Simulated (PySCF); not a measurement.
**CCSD(T)/def2-TZVPPD run of HCl (hydrogen chloride)**

What is the vertical electron affinity of HCl (hydrogen chloride) at CCSD(T)/def2-TZVPPD? Input form: a Python script.

Program for the calculation: PySCF 2.14.0.

4 further runs of the same task are left out: 4 set aside as unsound or not needed. Runs told in other sessions of the task aren't counted.

**1. The system as given**

HCl: 2 atoms, total charge 0, spin state singlet. As SMILES, `Cl`. The shape is that of a PBE0-D4/def2-TZVP optimisation.

Bond lengths: Cl1–H2 1.279 Å.

**2. A single-point energy at CCSD(T)/def2-TZVPPD**

Contents of input.py:

```python
from pyscf import gto, cc

system = gto.M(
    atom='''
Cl     0.546000    -0.178500     0.280800
H     -0.546000     0.178500    -0.280800
''',
    max_memory=1860,
    spin=0,
    basis='def2-tzvppd',
    verbose=4,
)

calc0 = system.RHF()
calc0.conv_tol = 1e-10
calc0.kernel()
if not calc0.converged:
    calc0 = calc0.newton().run(calc0.mo_coeff, calc0.mo_occ)

mycc = cc.CCSD(calc0, frozen=5)
mycc.kernel()
e_t = mycc.ccsd_t()
e_tot = mycc.e_tot + e_t
print('E(%s) = %.9f' % ('CCSD(T)', e_tot))
```

On the command line:

```bash
$ OMP_NUM_THREADS=1 python input.py
```

Standard output:

```text
PySCF version 2.14.0

[INPUT] num. atoms = 2
[INPUT] num. electrons = 18
[INPUT] charge = 0
[INPUT] spin (= nelec alpha-beta = 2S) = 0
[INPUT] symmetry False subgroup None
[INPUT] Mole.unit = angstrom
[INPUT] Symbol           X                Y                Z      unit          X                Y                Z       unit  Magmom
[INPUT]  1 Cl     0.546000000000  -0.178500000000   0.280800000000 AA    1.031790464013  -0.337316113235   0.530635095778 Bohr   0.0
[INPUT]  2 H     -0.546000000000   0.178500000000  -0.280800000000 AA   -1.031790464013   0.337316113235  -0.530635095778 Bohr   0.0

nuclear repulsion = 7.03477695309743
number of shells = 24
number of NR pGTOs = 91
number of NR cGTOs = 68
basis = def2-tzvppd
ecp = {}

******** <class 'pyscf.scf.hf.RHF'> ********
method = RHF
initial guess = minao
damping factor = 0
level_shift factor = 0
DIIS = <class 'pyscf.scf.diis.CDIIS'>
diis_start_cycle = 1
diis_space = 8
diis_damp = 0
SCF conv_tol = 1e-10
SCF conv_tol_grad = None
SCF max_cycles = 50
direct_scf = True
direct_scf_tol = 1e-13
Set gradient conv threshold to 1e-05
Initial guess from minao.
init E= -459.988911048547
  HOMO = -0.451383568874859  LUMO = 0.0531539394258296  gap/eV = 13.72916
cycle= 1 E= -460.083062361165  delta_E= -0.0942  |g|= 0.216  |ddm|= 0.687
  HOMO = -0.464254812345226  LUMO = 0.0580011490599226  gap/eV = 14.21131
cycle= 2 E= -460.097931155407  delta_E= -0.0149  |g|= 0.095  |ddm|= 0.213
  HOMO = -0.477716680825249  LUMO = 0.0682314974882701  gap/eV = 14.85601
cycle= 3 E= -460.099676802956  delta_E= -0.00175  |g|= 0.0186  |ddm|= 0.0519
  HOMO = -0.476952745288292  LUMO = 0.0698956982906438  gap/eV = 14.88050
cycle= 4 E= -460.099884361277  delta_E= -0.000208  |g|= 0.00682  |ddm|= 0.0171
  HOMO = -0.476964089880902  LUMO = 0.0699254043366331  gap/eV = 14.88162
cycle= 5 E= -460.099918600852  delta_E= -3.42e-05  |g|= 0.00121  |ddm|= 0.00825
  HOMO = -0.476899181560013  LUMO = 0.0699123262098986  gap/eV = 14.87950
cycle= 6 E= -460.099919675919  delta_E= -1.08e-06  |g|= 0.000301  |ddm|= 0.00148
  HOMO = -0.476985007626158  LUMO = 0.0699073104264905  gap/eV = 14.88170
cycle= 7 E= -460.099919731423  delta_E= -5.55e-08  |g|= 5.29e-05  |ddm|= 0.000452
  HOMO = -0.476975952869165  LUMO = 0.0699097289717123  gap/eV = 14.88152
cycle= 8 E= -460.099919732767  delta_E= -1.34e-09  |g|= 8.5e-06  |ddm|= 8.18e-05
  HOMO = -0.476978657794102  LUMO = 0.0699100124938568  gap/eV = 14.88160
cycle= 9 E= -460.099919732806  delta_E= -3.84e-11  |g|= 1.6e-06  |ddm|= 1.29e-05
  HOMO = -0.476978168058597  LUMO = 0.0699101878774577  gap/eV = 14.88159
Extra cycle  E= -460.099919732806  delta_E= -7.96e-13  |g|= 5.42e-07  |ddm|= 1.81e-06
converged SCF energy = -460.099919732806

******** <class 'pyscf.cc.ccsd.CCSD'> ********
CC2 = 0
CCSD nocc = 4, nmo = 63
frozen orbitals 5
max_cycle = 50
direct = 0
conv_tol = 1e-07
conv_tol_normt = 1e-05
diis_space = 6
diis_start_cycle = 0
diis_start_energy_diff = 1e+09
Init t2, MP2 energy = -460.304999635048  E_corr(MP2) -0.205079902241498
Init E_corr(CCSD) = -0.205079902241597
cycle = 1  E_corr(CCSD) = -0.220311094992272  dE = -0.0152311928  norm(t1,t2) = 0.0283001
cycle = 2  E_corr(CCSD) = -0.224207834419825  dE = -0.00389673943  norm(t1,t2) = 0.00875111
cycle = 3  E_corr(CCSD) = -0.225511138671977  dE = -0.00130330425  norm(t1,t2) = 0.00322036
cycle = 4  E_corr(CCSD) = -0.225585417960976  dE = -7.4279289e-05  norm(t1,t2) = 0.000591016
cycle = 5  E_corr(CCSD) = -0.225548520481536  dE = 3.68974794e-05  norm(t1,t2) = 0.0001659
cycle = 6  E_corr(CCSD) = -0.225546935217621  dE = 1.58526392e-06  norm(t1,t2) = 3.2993e-05
cycle = 7  E_corr(CCSD) = -0.225548168502893  dE = -1.23328527e-06  norm(t1,t2) = 1.10868e-05
cycle = 8  E_corr(CCSD) = -0.225548121985811  dE = 4.65170819e-08  norm(t1,t2) = 2.61079e-06
CCSD converged
E(CCSD) = -460.3254678547923  E_corr = -0.2255481219858108
CCSD(T) correction = -0.00830527813973246
E(CCSD(T)) = -460.333773133
```

Run time: 3.3 s. Hardware: 1 thread of Arm Neoverse V1, shared host; peak memory 0.21 GiB.

**3. The doublet anion, same level**

Contents of calc.py:

```python
from pyscf import gto, cc

molecule = gto.M(
    atom=[
    ('Cl', (0.546000, -0.178500, 0.280800)),
    ('H', (-0.546000, 0.178500, -0.280800)),
],
    max_memory=1860,
    basis='def2-tzvppd',
    verbose=3,
    charge=-1,
    spin=1,
)

calc0 = molecule.UHF()
calc0.conv_tol = 1e-10
calc0.kernel()
if not calc0.converged:
    calc0 = calc0.newton().run(calc0.mo_coeff, calc0.mo_occ)

mycc = cc.CCSD(calc0, frozen=5)
mycc.kernel()
e_t = mycc.ccsd_t()
energy = mycc.e_tot + e_t
print('E(%s) = %.9f' % ('CCSD(T)', energy))
```

On the command line:

```bash
$ OMP_NUM_THREADS=1 python calc.py
```

Standard output:

```text
converged SCF energy = -460.034702017695  <S^2> = 0.75082798  2S+1 = 2.0008278
E(UCCSD) = -460.2695358111947  E_corr = -0.2348337935000419
UCCSD(T) correction = -0.00939906487875193
E(CCSD(T)) = -460.278934876
```

Wall time 14 s (1 thread of Arm Neoverse V1, shared host); peak memory 0.82 GiB.

**4. Results**

Level: CCSD(T)/def2-TZVPPD, 5 core orbitals frozen.

| quantity | value |
| --- | --- |
| singlet HCl: total energy | -460.33377 Eh |
| singlet HCl: dipole moment (Hartree–Fock density) | 1.19 D |
| singlet HCl: HOMO energy (Hartree–Fock orbitals) | -12.98 eV |
| singlet HCl: LUMO energy (Hartree–Fock orbitals) | 1.90 eV |
| singlet HCl: HOMO–LUMO gap (Hartree–Fock orbitals) | 14.88 eV |
| singlet HCl: correlation energy (5 core orbitals frozen) | -233.9 mEh |
| singlet HCl: (T) correction | -8.31 mEh |
| singlet HCl: T1 diagnostic | 0.006 |
| doublet anion: total energy | -460.27893 Eh |
| doublet anion: HOMO energy (Hartree–Fock orbitals) (highest over α and β) | 1.63 eV |
| doublet anion: LUMO energy (Hartree–Fock orbitals) (lowest over α and β) | 6.05 eV |
| doublet anion: correlation energy (5 core orbitals frozen) | -244.2 mEh |
| doublet anion: (T) correction | -9.40 mEh |
| doublet anion: ⟨S²⟩ of the reference determinant | 0.751 |
| doublet anion: T1 diagnostic | 0.042 |
| vertical electron affinity (to the doublet anion) | -1.492 eV |

In words: The anion lies 1.49 eV (34 kcal/mol) above the neutral: the electron isn't bound at this level, and such a value depends on the basis. The triples (singlet HCl) make up 3.6 % of the correlation energy. The triples (doublet anion) make up 3.8 % of the correlation energy. The HOMO (doublet anion) lies at positive energy, 1.63 eV: the electron is unbound at this level or held by a compact basis; values depend on the basis.
